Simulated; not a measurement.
Task: Name a neutral molecule of C, O and H with LUMO energy (B3LYP/def2-TZVPP) between 0.85 and 1.15 eV and HOMO–LUMO gap (PBE/def2-TZVPP) between 6.45 and 6.75 eV (PBE0-D4/def2-TZVP geometry).

Result: `C1OCOCO1` (1.14 eV, 6.63 eV). Other molecules can fit too; these were computed, each in one conformer that needn't be the lowest.

B3LYP here is the variant with VWN-RPA as its local correlation; programs differ in this.

Wall-clock time of a run on this molecule: PBE0-D4/def2-TZVP relaxation, 8.5 s. It ran on one NVIDIA H100 GPU, with 2 threads of AMD EPYC 7R13. Shared host and GPU; development build.
